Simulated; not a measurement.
## What each level of theory costs: C4H4S, SMILES c1ccsc1, on Neoverse N1 cores, threads left to the program

The runs below are of the program on an Arm Neoverse N1 node (56 of its 64 cores, memory capped at 64 GiB); an Intel Xeon 6975P-C node (Granite Rapids, 96 cores, 192 hardware threads, 360 GiB); a node with eight NVIDIA H100 80GB cards and 96 AMD EPYC 7R13 cores; a node with four NVIDIA GB300 Max-Q cards and 144 Grace (Neoverse V2) cores; a node with four NVIDIA GB200 cards and 144 Grace (Neoverse V2) cores, one at a time and with no other job on the machine; times are wall-clock times from launch to exit. Times and memory are rounded to two significant figures, and ratios are formed from the unrounded values. A row is a single run, so small differences between rows aren't established. System services beside the runs took up to 4 cores (rounded up). Runs with a thread on every core shared the cores with them. Precision is the program's default, which works at lower precision where that pays. Card memory is the largest of readings taken every 0.4 s, so short peaks can be missed, and it isn't given for runs under about 3 s. It shows what a run took, which needn't be the least that it can run in: the program holds more work at once where threads and free memory allow. The program fits or factors the two-electron integrals of a Gaussian basis by default.

The first rung is HF.

Commands are shown without the flags for output files and display.

- atoms: 9
- electrons: 44
- basis: def2-tzvp
- basis functions: 185

Input:

```yaml
crystal:
  periodic: [false, false, false]
  atoms:
    - { symbol: C, position_ang: [0.5300, -0.8500, 0.0800] }
    - { symbol: C, position_ang: [-0.8500, -0.5200, 0.1300] }
    - { symbol: C, position_ang: [-1.0700, 0.8300, -0.0500] }
    - { symbol: S, position_ang: [0.4000, 1.6900, -0.2600] }
    - { symbol: C, position_ang: [1.3200, 0.2600, -0.1200] }
    - { symbol: H, position_ang: [0.9300, -1.8500, 0.2000] }
    - { symbol: H, position_ang: [-1.6500, -1.2300, 0.2800] }
    - { symbol: H, position_ang: [-2.0100, 1.3600, -0.0600] }
    - { symbol: H, position_ang: [2.4000, 0.3000, -0.2000] }
basis:
  gaussian: { orbitals: def2-tzvp }
hamiltonian: { xc: hf }
```

Command for every rung:

```bash
taskset -c 8-63 dft run input.yaml --backend cpu --max-ram 64GiB
```

Lines that stand in the other rungs' inputs in place of, or beside, those above:

```yaml
# PBE
hamiltonian: { xc: pbe }
# r2SCAN
hamiltonian: { xc: r2scan }
# PBE0
hamiltonian: { xc: pbe0 }
# wB97M-V
hamiltonian: { xc: { name: wB97M-V } }
# MP2
correlation: { method: mp2 }
# (no hamiltonian line)
# RPA on PBE0
hamiltonian: { xc: pbe0 }
correlation: { method: rpa }
# CCSD(T)
correlation: { method: ccsd_t }
# (no hamiltonian line)
```

| level | wall time | stage clocks | of them integrals and mean field | outside them | SCF iterations | threads | host memory (GiB) | from the log |
| --- | --- | --- | --- | --- | --- | --- | --- | --- |
| HF | 0.51 s | 0.44 s |  | 0.078 s | 13 | 56 | 0.36 |  |
| PBE | 0.69 s | 0.59 s |  | 0.10 s | 19 | 56 | 0.35 |  |
| PBE0 | 0.76 s | 0.66 s |  | 0.10 s | 19 | 56 | 0.45 |  |
| MP2 | 0.96 s | 0.88 s | 0.85 s | 0.082 s | 20 | 56 | 0.45 | restricted state unstable |
| r2SCAN | 1.3 s | 1.2 s |  | 0.11 s | 21 | 56 | 0.44 |  |
| RPA on PBE0 | 1.4 s | 1.3 s | 1.0 s | 0.12 s | 20 | 56 | 0.59 |  |
| CCSD(T) | 5.4 s | 5.1 s | 1.0 s | 0.32 s | 28 | 56 | 2.2 | restricted state unstable |

The stage clocks are the program's own, summed: integrals and mean field (with any wait for a card to open) and correlated steps. Outside them lie the rest of start-up, exit and work without a clock of its own.

SCF iterations count the mean-field evaluations that the program logged over all starts and steps, those after a first convergence included. Functionals ending in -V hold the non-local VV10 term, a sum over pairs of grid points whose cost follows the grid and not the basis. Correlated methods freeze the cores.

«restricted state unstable»: the stability test found that unrestricted orbitals would lower the mean field; the run kept the restricted one. A row without this remark may not have been tested. «workers unbound»: the program didn't bind its workers to cores in this run.

The correlated rungs form their own integrals and mean field, which can cost more than the first rung's, so the added time isn't the cost of correlation alone.

Of the 5.4 s of CCSD(T), the CCSD cycles take 1.6 s and (T) 2.0 s.

The first rung takes only 0.51 s, 0.44 s of it on the stage clocks, in a single run. That is too short to divide by, since fixed costs and noise weigh heavily on it, so no ratios to it are given. The cost of one level against another in a larger system can differ much from what these times suggest.

The same inputs on other machines (Xeon 6975P-C cores, threads left to the program: dft run input.yaml --backend cpu; 1 × H100: dft run input.yaml --backend cuda --devices 1; 1 × GB300: dft run input.yaml --backend cuda --devices 1; 1 × GB200: dft run input.yaml --backend cuda --devices 1). Wall time, with the stage clocks in brackets, then large parts of it, card memory and remarks from the log (those on the input that the first machine's log also gives are left out):

| level | Xeon 6975P-C cores | 1 × H100 | 1 × GB300 | 1 × GB200 |
| --- | --- | --- | --- | --- |
| CCSD(T) | 2.4 s (2.3 s; mean field 0.66 s; CCSD cycles 1.0 s; (T) 0.24 s; restricted state unstable; workers unbound) | 2.3 s (1.2 s; mean field 0.82 s; restricted state unstable) | 3.3 s (2.5 s; mean field 2.1 s; 7.3 GiB; restricted state unstable) | 2.8 s (2.1 s; mean field 1.7 s; restricted state unstable) |
| HF | 0.29 s (0.24 s; workers unbound) | 1.5 s (0.56 s) | 1.7 s (1.1 s) | 1.5 s (0.87 s) |
| MP2 | 0.73 s (0.68 s; mean field 0.61 s; restricted state unstable; workers unbound) | 1.8 s (0.70 s; mean field 0.69 s; restricted state unstable) | 2.4 s (1.7 s; mean field 1.7 s; restricted state unstable) | 2.5 s (1.8 s; mean field 1.8 s; restricted state unstable) |
| PBE | 0.38 s (0.31 s; workers unbound) | 1.7 s (0.65 s) | 2.2 s (1.5 s) | 2.3 s (1.7 s) |
| PBE0 | 0.41 s (0.34 s; workers unbound) | 1.8 s (0.68 s) | 2.5 s (1.7 s) | 1.8 s (1.2 s) |
| RPA on PBE0 | 0.86 s (0.76 s; mean field 0.65 s; workers unbound) | 2.3 s (1.1 s; mean field 0.95 s) | 3.2 s (2.5 s; mean field 2.3 s; 2.8 GiB) | 2.6 s (2.0 s; mean field 1.9 s) |
| r2SCAN | 0.53 s (0.47 s; workers unbound) | 1.7 s (0.77 s) | 3.3 s (2.6 s; 2.0 GiB) | 2.7 s (2.0 s) |
| wB97M-V | 0.78 s (0.69 s; workers unbound) | 2.1 s (0.96 s) | 3.7 s (3.0 s; 2.7 GiB) | 2.5 s (1.9 s) |

On some of these machines the first rung is short, so ratios to it would be rough, and on cards its stage clocks hold the wait for the card to open.

**Question.** How long does wB97M-V take on Neoverse N1 cores, threads left to the program?

**Answer.** 1.6 s, against 0.51 s for the first rung, in 18 SCF iterations against 13; peak host memory 0.67 GiB. Of the wall time 1.5 s is on the stage clocks and 0.13 s outside. On the stage clocks alone it is 1.5 s against 0.44 s.
